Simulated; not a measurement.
`C=C(C)CS` → `C=CC(C)S`  (isomerisation)

Isolated molecules relaxed with PBE0-D4/def2-TZVP; ΔE leaves out vibrations. CBS: MP2 limit from def2 TZ/QZ plus the TZ coupled-cluster correction, frozen cores. Functionals use def2-TZVPP. Each species was taken in one conformer, which may not be the lowest.

`C=C(C)CS`:

```xyz
13

C    -0.725   -0.830   -1.189
C    -0.254   -0.269   -0.079
C     0.377   -1.055    1.024
C    -0.344    1.211    0.114
S     1.275    2.045    0.139
H    -0.668   -1.901   -1.349
H    -1.185   -0.237   -1.972
H    -0.202   -0.951    1.948
H     0.439   -2.114    0.775
H     1.382   -0.682    1.237
H    -0.974    1.671   -0.648
H    -0.774    1.450    1.092
H     1.652    1.663   -1.092
```

`C=CC(C)S`:

Cartesian coordinates in Å:
```
C 0.908 -1.537 0.306
C 0.248 -0.914 -0.662
C -0.241 0.496 -0.618
C 0.169 1.292 0.604
S -2.054 0.513 -0.877
H 1.213 -2.570 0.194
H 1.170 -1.047 1.237
H 0.005 -1.451 -1.575
H 0.115 1.009 -1.520
H 1.259 1.333 0.689
H -0.214 2.310 0.538
H -0.228 0.843 1.517
H -2.351 -0.277 0.168
```

```json
{"level": "r2SCAN-D4", "ΔE (kcal/mol)": "2.7"}
{"level": "PBE0-D4", "ΔE (kcal/mol)": "2.9"}
{"level": "PBE", "ΔE (kcal/mol)": "3.0"}
{"level": "HF/def2-QZVPP", "ΔE (kcal/mol)": "2.9"}
```

What does CCSD(T)/CBS give? (An estimate is asked.)

The calculation gave: +2.0 kcal/mol. The listed levels differ from it by 0.7, 0.9, 1.0, 0.9 kcal/mol.

Largest T1 diagnostic among the species: 0.010.

CCSD(T)/CBS has its own doubt, a few kJ/mol and more with outer-core shells, so smaller differences from it don't rank the levels.

Wall times of runs on species here (13 atoms): PBE0-D4/def2-TZVPP single point (2 runs), 2.5 to 2.8 s each; r2SCAN-D4/def2-TZVPP single point (2 runs), 4.3 to 4.5 s each; PBE0-D4/def2-TZVP relaxation (2 runs), 21 to 23 s each; MP2/def2-QZVPP single point (2 runs), 23 to 24 s each; CCSD(T)/def2-TZVPP single point (2 runs), 2.8 to 3 min each. They ran on 4 threads of Arm Neoverse V2. The hosts were shared, and the program was a development build.
